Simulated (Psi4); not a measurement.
# CHFO (formyl fluoride): MP2/pcseg-4 (density fitting, density fitting for correlation, sweep point 5)

Aim: the energy change on altering one bond length of CHFO (formyl fluoride) at MP2/pcseg-4 (density fitting, density fitting for correlation, sweep point 5), from 2 runs. 

The results are computed with Psi4 1.11.

**1. The system as given**

CHFO has 4 atoms, charge 0, and is taken as a singlet. As SMILES, `O=CF`. The shape is that of a PBE0-D4/def2-TZVP optimisation.

Bond lengths: O1–C2 1.174 Å, C2–F3 1.336 Å, C2–H4 1.097 Å. Angles: O1–C2–F3 122.9°, O1–C2–H4 127.8°, F3–C2–H4 109.3°.

**2. A single-point energy at MP2/pcseg-4 (density fitting, density fitting for correlation, sweep point 5)**

File chfo.in:

```
memory 1600 mb

molecule {
  0 1
  O     -0.889340     0.201180     0.827740
  C     -0.046400     0.067520     0.021620
  F      0.585200    -1.091810    -0.181820
  H      0.350540     0.823120    -0.667550
  symmetry c1
}

set basis pcseg-4
set puream true
set scf_type df
set num_frozen_docc 3

E = energy('mp2')
print_variables()
```

Started as:

```console
$ psi4 -n 1 chfo.in chfo.out
```

chfo.out:

```text
[...]
  Running in c1 symmetry.
[...]
  Nuclear repulsion =   67.665503781209736
[...]
  Multiplicity = 1
[...]
  Nalpha       = 12
  Nbeta        = 12
[...]
    Number of basis functions: 364
[...]
   @DF-RHF iter   1:  -212.76617092124707   -6.80308e-01   1.33545e-03 DIIS/ADIIS
[...]
   @DF-RHF iter  11:  -212.85313288431104   -7.34985e-11   4.21389e-09 DIIS
[...]
    Orbital Energies [Eh]
    ---------------------
    Doubly Occupied:
       1A    -26.344382     2A    -20.599442     3A    -11.434517
       4A     -1.674140     5A     -1.450722     6A     -0.914279
       7A     -0.797714     8A     -0.734533     9A     -0.732497
      10A     -0.642261    11A     -0.560397    12A     -0.514085
[...]
  @DF-RHF Final Energy:  -212.85313288431104
   => Energetics <=
    Nuclear Repulsion Energy =             67.6655037812097362
    One-Electron Energy =                -428.2393319451367688
    Two-Electron Energy =                 147.7206952796159953
    Total Energy =                       -212.8531328843110373
[...]
 Multipole Moments:
 ------------------------------------------------------------------------------------
     Multipole            Electronic (a.u.)      Nuclear  (a.u.)        Total (a.u.)
 ------------------------------------------------------------------------------------
 L = 1.  Multiply by 2.5417464519 to convert [e a0] to [Debye]
 Dipole X            :          0.7196792           -0.2277781            0.4919011
 Dipole Y            :         -1.3297139            1.8022228            0.4725089
 Dipole Z            :         -0.2285127           -0.4500990           -0.6786116
 Magnitude           :                                                    0.9621565
[...]
```

It took 17 s on 1 thread of Intel Xeon at 2.70GHz, shared host; peak memory 1 GiB.

**3. The distorted shape**

File job.inp:

```
memory 1.6 GB

molecule {
  0 1
  O     -1.087800    -0.176602     1.172308
  C     -0.244860    -0.310262     0.366188
  F      0.386740    -1.469592     0.162748
  H      0.350540     0.823120    -0.667550
  symmetry c1
}

set {
  puream          true
  scf_type        df
  num_frozen_docc 3
}

e, wfn = energy("mp2/pcseg-4", return_wfn=True)
```

Started as:

```console
$ psi4 -i job.inp -o job.out -n 1
```

job.out:

```text
[...]
  Running in c1 symmetry.
[...]
  Nuclear repulsion =   65.850666743989862
[...]
  Multiplicity = 1
[...]
  Nalpha       = 12
  Nbeta        = 12
[...]
    Number of basis functions: 364
[...]
   @DF-RHF iter   1:  -212.66165210703605   -7.79844e-01   1.41923e-03 ADIIS/DIIS
[...]
   @DF-RHF iter  11:  -212.76195565674962   -2.30443e-10   7.84210e-09 DIIS
[...]
    Orbital Energies [Eh]
    ---------------------
    Doubly Occupied:
       1A    -26.360741     2A    -20.614310     3A    -11.474080
       4A     -1.684296     5A     -1.460987     6A     -0.885922
       7A     -0.763588     8A     -0.745134     9A     -0.734765
      10A     -0.608555    11A     -0.571686    12A     -0.470615
[...]
  @DF-RHF Final Energy:  -212.76195565674962
   => Energetics <=
    Nuclear Repulsion Energy =             65.8506667439898621
    One-Electron Energy =                -424.4758868988566860
    Two-Electron Energy =                 145.8632644981172177
    Total Energy =                       -212.7619556567496204
[...]
 Multipole Moments:
 ------------------------------------------------------------------------------------
     Multipole            Electronic (a.u.)      Nuclear  (a.u.)        Total (a.u.)
 ------------------------------------------------------------------------------------
 L = 1.  Multiply by 2.5417464519 to convert [e a0] to [Debye]
 Dipole X            :          0.4983546           -0.0417234            0.4566312
 Dipole Y            :         -1.7688720            2.1563905            0.3875185
 Dipole Z            :          0.1625037           -0.7731288           -0.6106250
 Magnitude           :                                                    0.8553044
[...]
```

It took 17 s on 1 thread of Intel Xeon at 2.70GHz, shared host; peak memory 0.99 GiB.

**4. Outcome**

Level: MP2/pcseg-4 (density fitting, density fitting for correlation, sweep point 5), 3 core orbitals frozen.

```
                                                         quantity          value
                                        first shape: total energy  -213.55967 Eh
                 first shape: HOMO energy (Hartree–Fock orbitals)      -13.99 eV
                 first shape: LUMO energy (Hartree–Fock orbitals)        1.51 eV
               first shape: HOMO–LUMO gap (Hartree–Fock orbitals)       15.50 eV
         first shape: correlation energy (3 core orbitals frozen)     -706.5 mEh
                                    distorted shape: total energy  -213.48124 Eh
             distorted shape: HOMO energy (Hartree–Fock orbitals)      -12.81 eV
             distorted shape: LUMO energy (Hartree–Fock orbitals)        1.06 eV
           distorted shape: HOMO–LUMO gap (Hartree–Fock orbitals)       13.86 eV
     distorted shape: correlation energy (3 core orbitals frozen)     -719.3 mEh
energy change with the C2–H4 bond stretched from 1.097 to 1.645 Å       2.134 eV
```

In words: With the C2–H4 bond stretched from 1.097 to 1.645 Å the energy rises by 2.13 eV (49 kcal/mol). The first shape isn't relaxed at this level, so the change isn't measured from a minimum.
